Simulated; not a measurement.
Two structures of CH₄FNOS, singlet, reached by relaxing down either side of one saddle point (PBE0-D4/def2-TZVP). Energies are electronic, without zero-point energy. Program: an electronic-structure code. Basis: def2-TZVPP and def2-QZVPP. Cores are frozen in the correlated methods. Extrapolation: Hartree–Fock as exp(−7.88 √X), correlation as X^−2.97. First:

H1  (-0.877, 0.609, -1.071)
O2  (-0.751, -0.307, -0.730)
C3  (0.150, -0.303, 0.228)
N4  (0.361, -1.519, 0.727)
S5  (0.960, 1.050, 0.785)
H6  (-0.039, 2.148, -0.526)
F7  (-0.687, 2.270, -1.243)
H8  (1.029, -1.639, 1.466)
H9  (-0.146, -2.308, 0.365)
(Å)

Second:

H1  (-1.017, 1.121, -1.336)
O2  (-0.755, -0.300, -0.736)
C3  (0.073, -0.363, 0.160)
N4  (0.390, -1.521, 0.759)
S5  (0.965, 1.033, 0.795)
H6  (0.363, 1.902, -0.043)
F7  (-1.014, 2.058, -1.544)
H8  (1.070, -1.573, 1.495)
H9  (-0.076, -2.357, 0.451)
(Å)

Which bonds change from the first to the second?

CH₃NOS ([NH2][C]([OH])[S]) + HF → CH₃NOS ([NH2][C]([O])[SH]) + HF; bonds formed: H1–F7, S5–H6; bonds broken: H1–O2, H6–F7.

Give the saddle point's structure and its height above each. (Judge from chemistry; the value comes from the calculation.)

The calculation gives: 10.62 kcal/mol above the first and 11.26 kcal/mol above the second (CCSD(T) at an estimated basis limit (MP2 extrapolated from triple and quadruple zeta, plus CCSD(T) − MP2 in triple zeta)).
```xyz
9
angstrom
H -0.8761 0.8321 -1.1205
O -0.7736 -0.2570 -0.7658
C 0.0899 -0.2905 0.1612
N 0.3595 -1.4705 0.7144
S 0.9153 1.1134 0.7233
H 0.1209 1.8975 -0.2993
F -0.7460 2.0123 -1.2483
H 1.0349 -1.5498 1.4517
H -0.1247 -2.2875 0.3834
```

T1 diagnostic: at most 0.016.

Labels in which every atom is bracketed show which atoms are joined, not bond orders.

For scale, one of the runs: CCSD(T)/def2-TZVPP, 222 basis functions (an equivalent command: `dft run in.yaml --threads 4`). The run took 110 s on 4 CPU threads (shared host), with 3.7 GiB of host memory at its peak.
